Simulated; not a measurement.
Elastic constant C13 (GPa) of solids drawn from the class of elemental solids other than molecular ones, at two levels: PBE (PAW), and r²SCAN+rVV10 (plane waves, PAW).

| solid | PBE | r²SCAN+rVV10 | shift (%) |
|---|---|---|---|
| hcp Zn | 43.0 | 57.6 | +34 |
| body-centred tetragonal In | 33.8 | 44.6 | +32 |
| hcp Ru | 168 | 189 | +12.5 |
| hcp Ti | 75.3 | 78.5 | +4.2 |
| hcp Mg | 19.9 | 20.3 | +2.0 |
| hcp Hf | 66.8 | 67.0 | +0.3 |
| hcp Zr | 66.1 | 64.5 | -2.4 |

The shifts run from -2.4 % to +34 %, with a median of +4.2 %.

Of 7 rows, r²SCAN+rVV10 is the larger in 6 and the smaller in 1.

The program's runs of these crystals have no spin polarisation. Meta-GGAs and exact exchange favour moments, which can bear on hcp Ti.

Spin–orbit coupling is left out, also for the solids with elements from indium on (body-centred tetragonal In, hcp Hf); its size isn't shown.

Each level is taken at its own relaxed cell. The program's density-functional and Hartree–Fock values are scalar-relativistic unless marked +SOC, with PAW data made under PBE.
